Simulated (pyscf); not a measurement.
## Four-centre exchange: HO–Sb(OH)–OH (SMILES [OH][Sb]([OH])[OH]) + H₂ (SMILES [H][H]) → HO–SbH–OH (SMILES [OH][SbH][OH]) + H₂O (SMILES O)

Gas phase, singlet surface, charge 0. Bonds broken: Sb1–O2, H8–H9. Bonds formed: Sb1–H8, O2–H9. Optimised with ωB97X-D3(BJ)/def2-SVP in PySCF.

Transition state (Å):

```xyz
9

Sb    -0.6419    -0.9258    -0.0060
O     -0.7339     1.2185     0.5057
O      0.0104    -0.6245    -1.8350
O     -2.4963    -0.7617    -0.6707
H     -1.2207     1.4684     1.3053
H      0.9178    -0.2923    -1.8246
H     -2.5322    -0.2149    -1.4686
H      1.1788     0.1846     0.5206
H      0.3713     0.9598     0.6588
```

One imaginary mode, 1196i cm⁻¹; descent along it reached the two sides named.

| bond | change | reactant side (Å) | saddle | product side |
|---|---|---|---|---|
| Sb1–O2 | breaks | 1.992 | 2.206 | 2.8 |
| H8–H9 | breaks | 0.762 | 1.128 | 3.9 |
| Sb1–H8 | forms | 4.3 | 2.197 | 1.528 |
| O2–H9 | forms | 2.437 | 1.145 | 0.968 |

Electronic energies relative to the separated reactants (kcal/mol):

```tsv
level	barrier	reaction energy	reverse barrier
ωB97X-D3(BJ)/def2-TZVP	38.5	+10.8	27.7
PBE/def2-TZVP	32.4	+10.1	22.3
r²SCAN/def2-TZVP	35.2	+11.5	23.7
B3LYP-D3(BJ)/def2-TZVP	36.9	+10.5	26.4
PBE0-D3(BJ)/def2-TZVP	34.5	+8.5	26.0
M06-2X/def2-TZVP	40.6	+13.6	26.9
ωB97M-D3(BJ)/def2-TZVP	38.0	+9.4	28.7
HF/def2-TZVP	52.3	+5.3	47.0
```

With ωB97M-D3(BJ)/def2-TZVP energies and thermal terms (ideal gas, 1 atm, RRHO with modes under 100 cm⁻¹ raised to 100, one conformer, R ln 2 for chiral ones without a mode under 150 cm⁻¹), in kcal/mol:

```csv
T (K),ΔH‡,ΔG‡,ΔH,ΔG
298,38.7,48.2,+12.3,+10.5
600,37.7,58.3,+11.0,+9.3
900,37.4,68.8,+10.0,+8.6
1200,37.6,79.2,+9.3,+8.3
```

At the saddle there is also a short H–Sb contact that neither side keeps. One saddle was located; it need not be the lowest between these sides. Elements past Kr carry the def2 core potentials, without spin-orbit coupling.
